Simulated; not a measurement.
# B2NH5 (SMILES BNB): levels of theory compared

We compute a comparison of 6 runs (HF/aug-cc-pVDZ, B3LYP/aug-cc-pVDZ, BLYP/aug-cc-pVDZ, SVWN5/aug-cc-pVDZ, r2SCAN0/aug-cc-pVDZ, RPA@PBE0/aug-cc-pVDZ) of B2NH5. 

Program for the calculation: unnamed code.

52 further runs of the same task are left out: 52 set aside as unsound or not needed.

### Step 1. The structure to begin with

B2NH5 has 8 atoms, charge 0, and is taken as a singlet. As SMILES, `BNB`. The B1–H5 distance was set to 1.556 Å, away from the relaxed value.

Bond lengths: B1–N2 1.417 Å, N2–B3 1.417 Å, B1–H4 1.194 Å, N2–H6 1.011 Å, B3–H7 1.197 Å, B3–H8 1.194 Å. Angles: B1–N2–B3 125.8°, B1–N2–H6 117.1°, B3–N2–H6 117.1°, N2–B1–H4 118.5°, N2–B3–H7 119.4°, N2–B3–H8 118.5°, H7–B3–H8 122.0°. A long bond or contact: B1–H5 1.556 Å.

### Step 2. The energy at HF/aug-cc-pVDZ (run 1)

molecule.yaml

```yaml
crystal:
  periodic: [false, false, false]
  atoms:
    - symbol: B
      position_ang: [-0.747319, 0.314005, -0.615059]
    - symbol: N
      position_ang: [0.340881, 0.036805, 0.249041]
    - symbol: B
      position_ang: [0.776081, -1.251795, 0.645941]
    - symbol: H
      position_ang: [-1.368519, -0.602295, -1.061859]
    - symbol: H
      position_ang: [-1.097800, 1.791200, -0.954100]
    - symbol: H
      position_ang: [0.851881, 0.828605, 0.614741]
    - symbol: H
      position_ang: [1.712481, -1.355095, 1.383841]
    - symbol: H
      position_ang: [0.190581, -2.204995, 0.229141]
basis:
  gaussian: {orbitals: aug-cc-pVDZ}
hamiltonian: {xc: hf}
accuracy: high
output: {orbitals: {seedname: orbitals}}
```

Started as:

```console
$ dft run molecule.yaml --threads 1 --pin off --max-ram 3480MiB --events-out events.jsonl --progress --plain --runs-dir runs
```

Standard output:

```text
Warning: RAYON_NUM_THREADS=1 ignored (pool sized by the plan → 1); use --threads N
Functional definition: HF
  name "HF"
  exchange = exact_x
  correlation = 0
2278 factors; integrals over basis functions are off by at most 2.8e-9 eV
mean field evaluation 1: about -2902.0210 eV, gradient 3.5e1 eV
mean field evaluation 2: about -2902.0212 eV, gradient 3.5e1 eV
mean field evaluation 4: about -2905.0129 eV, gradient 3.2e0 eV
mean field evaluation 8: about -2905.0513 eV, gradient 2.9e-5 eV
mean field -2905.05129200 eV, -106.7586658666 hartree, gradient 1.7e-8 eV, S^2 0.000000; 0 other end points of the search recorded, 0 dependent functions left out
reference -2905.05129200 eV, -106.7586658666 hartree; 11, 11 occupied and 103, 103 virtual orbitals, 2278 factors
Total energy: -2905.05129200 eV, -106.7586658666 hartree
```

It took 3.9 s on 1 thread of Arm Neoverse V1, shared host; peak memory 0.31 GiB.

### Step 3. The energy at B3LYP/aug-cc-pVDZ (run 2)

Edit molecule.yaml of step 2 so:

```diff
@@ -20,5 +20,8 @@
 basis:
-  gaussian: {orbitals: aug-cc-pVDZ}
-hamiltonian: {xc: hf}
+  gaussian:
+    orbitals: aug-cc-pVDZ
+hamiltonian:
+  xc: {name: B3LYP}
 accuracy: high
-output: {orbitals: {seedname: orbitals}}
+output:
+  orbitals: {seedname: orbitals}
```

Started as:

```console
$ dft run molecule.yaml --threads 1 --pin off --max-ram 3480MiB --events-out events.jsonl --progress --plain --runs-dir runs
```

Standard output:

```text
Warning: RAYON_NUM_THREADS=1 ignored (pool sized by the plan → 1); use --threads N
Functional definition: B3LYP
  name "B3LYP"
  parameter a0 = 0.2
  parameter ax = 0.72
  parameter ac = 0.81
  exchange = (1 - a0 - ax)*slater_x + ax*b88_x + a0*exact_x
  correlation = (1 - ac)*vwn_rpa_c + ac*lyp_c
2278 factors; integrals over basis functions are off by at most 2.8e-9 eV
mean field evaluation 1: about -2917.4037 eV, gradient 5.9e1 eV
mean field evaluation 2: about -2905.2418 eV, gradient 9.0e1 eV
mean field evaluation 4: about -2925.0128 eV, gradient 2.9e0 eV
mean field evaluation 8: about -2925.0350 eV, gradient 2.3e-2 eV
mean field evaluation 16: about -2925.0350 eV, gradient 1.5e-7 eV
mean field -2925.03496408 eV, -107.4930522702 hartree, gradient 2.9e-8 eV, S^2 0.000000; 0 other end points of the search recorded, 0 dependent functions left out
reference -2925.03502103 eV, -107.4930543629 hartree; 11, 11 occupied and 103, 103 virtual orbitals, 2278 factors
Total energy: -2925.03502103 eV, -107.4930543629 hartree
```

Wall time 9.3 s (1 thread of Arm Neoverse V1, shared host); peak memory 0.35 GiB.

Runs 3 to 5 aren't shown in full; the table further down has their settings and results.

### Step 4. A single-point energy at RPA@PBE0/aug-cc-pVDZ (run 6)

molecule.yaml

```yaml
crystal:
  periodic: [false, false, false]
  atoms:
    - {symbol: B, position_ang: [-0.747319, 0.314005, -0.615059]}
    - {symbol: N, position_ang: [0.340881, 0.036805, 0.249041]}
    - {symbol: B, position_ang: [0.776081, -1.251795, 0.645941]}
    - {symbol: H, position_ang: [-1.368519, -0.602295, -1.061859]}
    - {symbol: H, position_ang: [-1.097800, 1.791200, -0.954100]}
    - {symbol: H, position_ang: [0.851881, 0.828605, 0.614741]}
    - {symbol: H, position_ang: [1.712481, -1.355095, 1.383841]}
    - {symbol: H, position_ang: [0.190581, -2.204995, 0.229141]}
basis:
  gaussian: {orbitals: aug-cc-pVDZ}
hamiltonian: {xc: pbe0}
correlation: {method: rpa, frozen_orbitals: {B: 1, H: 0, "N": 1}}
accuracy: high
```

Started as:

```console
$ dft run molecule.yaml --threads 1 --pin off --max-ram 3480MiB --events-out events.jsonl --progress --plain --runs-dir runs
```

Standard output, cut to the lines that bear on the results:

```text
Warning: RAYON_NUM_THREADS=1 ignored (pool sized by the plan → 1); use --threads N
Functional definition: PBE0
  name "PBE0"
[...]
2278 factors; integrals over basis functions are off by at most 2.8e-9 eV
[...]
mean field -2920.68795955 eV, -107.3333028000 hartree, gradient 6.1e-8 eV, S^2 0.000000; 0 other end points of the search recorded, 0 dependent functions left out
3 core orbitals not correlated: weight in the atoms' cores, before any rotation towards them, 1.000 or more for the frozen orbitals, at most 0.000 for the correlated occupied ones
reference -2904.68853303 eV, -106.7453347204 hartree; 8, 8 occupied and 103, 103 virtual orbitals, 2278 factors
Total energy: -2920.01702211 eV, -107.3086463038 hartree
```

Wall time 14 s (1 thread of Arm Neoverse V1, shared host); peak memory 0.41 GiB.

### Step 5. The series

```
run                 level  frozen core orbitals  energy (Eh)  HOMO energy (eV)  LUMO energy (eV)  HOMO–LUMO gap (eV)  wall time
  1        HF/aug-cc-pVDZ                     –  -106.758666            -11.66              1.01               12.67      3.9 s
  2     B3LYP/aug-cc-pVDZ                     –  -107.493054             -8.36             -1.75                6.61      9.3 s
  3      BLYP/aug-cc-pVDZ                     –  -107.422662             -7.19             -2.41                4.78      8.4 s
  4     SVWN5/aug-cc-pVDZ                     –  -106.408368             -7.28             -2.83                4.44      5.7 s
  5   r2SCAN0/aug-cc-pVDZ                     –  -107.396384             -8.71             -1.29                7.42       14 s
  6  RPA@PBE0/aug-cc-pVDZ                     3  -107.308646                 –                 –                   –       14 s
```

### Step 6. Summary of results

```
                               quantity          value
                    run 6: total energy  -107.30865 Eh
run 6: RPA correlation energy (valence)     -563.3 mEh
```

In words: Over runs 1, 2, 3, 4, 5 the HOMO–LUMO gap runs from 4.44 eV (SVWN5/aug-cc-pVDZ) to 12.67 eV (HF/aug-cc-pVDZ). Exact exchange widens orbital gaps. Totals of different functionals can't be ranked against each other. All runs together took 55 s, the longest 14 s.
